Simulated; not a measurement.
Program: an electronic-structure code.

The input (input.yaml):

```yaml
crystal:
  periodic: [false, false, false]
  atoms:
    - { symbol: B, position_ang: [0.0, 0.0, 0.0] }
    - { symbol: F, position_ang: [0.0, 0.0, 1.57] }
    - { symbol: "N", position_ang: [1.3423, 0.0, -0.775] }
    - { symbol: H, position_ang: [1.8089, -0.9179, -1.0268] }
    - { symbol: H, position_ang: [1.7937, 0.9179, -1.0532] }
    - { symbol: H, position_ang: [-1.0305, 0.0, -0.595] }
    - { symbol: H, position_ang: [0.0, 0.0, 2.79] }
magnetization:
  spin_polarized: true
  initial_magnetization: 1
basis:
  gaussian: { orbitals: cc-pVDZ }
hamiltonian:
  xc: b3lyp
neb:
  order_check: false
  images: 7
  f_tol: 0.05
  max_iterations: 8
  final_atoms:
    - { symbol: B, position: [0.0, 0.0, 0.0] }
    - { symbol: F, position: [0.0, 0.0, 1.57] }
    - { symbol: "N", position: [1.3423, 0.0, -0.775] }
    - { symbol: H, position: [1.8089, -0.9179, -1.0268] }
    - { symbol: H, position: [1.7937, 0.9179, -1.0532] }
    - { symbol: H, position: [-1.0305, 0.0, -0.595] }
    - { symbol: H, position: [0.0, 0.0, 2.79] }
  initial_path: idpp
```

Launched with:

```bash
$ dft run input.yaml --threads 1 --pin off --max-ram 2048MiB --backend cpu --events-out ev --progress --plain --runs-dir out
```

Q: Does this input run?

A: The input was rejected before any iteration.

```
Error: 7 input errors — fix all and re-run
  1. invalid value for `neb.final_atoms`: atom 0 takes position alone, and under basis.gaussian position_ang alone
  2. invalid value for `neb.final_atoms`: atom 1 takes position alone, and under basis.gaussian position_ang alone
  3. invalid value for `neb.final_atoms`: atom 2 takes position alone, and under basis.gaussian position_ang alone
  4. invalid value for `neb.final_atoms`: atom 3 takes position alone, and under basis.gaussian position_ang alone
  5. invalid value for `neb.final_atoms`: atom 4 takes position alone, and under basis.gaussian position_ang alone
  6. invalid value for `neb.final_atoms`: atom 5 takes position alone, and under basis.gaussian position_ang alone
  7. invalid value for `neb.final_atoms`: atom 6 takes position alone, and under basis.gaussian position_ang alone
```

Run time: the B3LYP/cc-pVDZ path search behind this (7 atoms in its input) lasted 0.02 s of wall time on one thread of Arm Neoverse V2. The host was shared, and the program was a development build.
